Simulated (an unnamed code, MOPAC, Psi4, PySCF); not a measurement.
Gas-phase reaction in SMILES: B(O)(O)O[SiH](C)C [dimethylsilyloxyboronic acid] + 6 [H][H] (H2) → B (BH3) + 2 C (CH4) + 3 O (H2O) + [SiH4] (SiH4)

Quantity: energy of full hydrogenation (enthalpy at 298 K), in kcal/mol. Conventions: frozen cores in correlated levels; PM7 with its own dispersion and hydrogen-bond terms; 6-311+G** with 5d, 6d on Na to Ar in the unnamed code; no spin-orbit coupling; LANL2DZ with its own core potentials from Na on; dispersion terms only where a functional's name holds one; non-relativistic; six Cartesian d functions in 6-31G* and its kin unless marked 5d. CBS(X,Y): correlation extrapolated as X^-3; Hartree-Fock from the larger set. First-principles rows: single points at B3LYP-D3(BJ) geometries (unnamed code), with unscaled harmonic terms from B3LYP/6-31G* (unnamed code) at its own minima. Semi-empirical rows: MOPAC heats of formation at their own minima for 298 K.

Coupled cluster (unnamed code) is a level with limits of its own, used here on species with T1 under 0.025 (0.045 for open shells) and stable references: CCSD(T)/CBS(cc-pV(T+d)Z,cc-pV(Q+d)Z).

Value to compare with, CCSD(T)/CBS(cc-pV(T+d)Z,cc-pV(Q+d)Z) (unnamed code): 104.8 kcal/mol.

| level | program | energy of full hydrogenation (enthalpy at 298 K) (kcal/mol) | difference |
|---|---|---|---|
| PM7 | MOPAC | 306.4 | 201.6 |
| MNDO | MOPAC | 86.4 | -18.4 |
| HF/LANL2DZ | unnamed code | 70.7 | -34.1 |
| PBE/STO-3G | unnamed code | 178.9 | 74.1 |
| PBE/6-31G* | unnamed code | 118.2 | 13.4 |
| B3LYP/3-21G | unnamed code | 157.2 | 52.4 |
| B3LYP/6-31G* | unnamed code | 113.0 | 8.2 |
| B3LYP/6-31+G* | unnamed code | 96.0 | -8.8 |
| PBE0/6-31G* | unnamed code | 110.3 | 5.5 |
| M06-2X/6-311+G** | PySCF | 105.8 | 1.0 |
| wB97X-D/6-31G* | Psi4 | 109.6 | 4.8 |
| wB97X-D/6-311+G** | Psi4 | 88.6 | -16.2 |
| MP2/6-31G* | unnamed code | 128.1 | 23.3 |
| B2PLYP-D3(BJ)/def2-TZVPD | unnamed code + dftd3 | 104.6 | -0.2 |

Among the 13 habitual levels, PM7 lies farthest from CCSD(T)/CBS(cc-pV(T+d)Z,cc-pV(Q+d)Z) (unnamed code) (201.6 kcal/mol) and M06-2X/6-311+G** nearest (1.0); 9 of 13 lie above it, and their mean absolute difference is 35.5 kcal/mol, the median 16.2. One case shows no general order.

The levels are drawn from those run, B3LYP/6-31G* more often than the rest, none by its result; left out are runs that failed, that the program found above a lower state of the same kind, or whose <S^2> lies over 0.5 above the pure value.
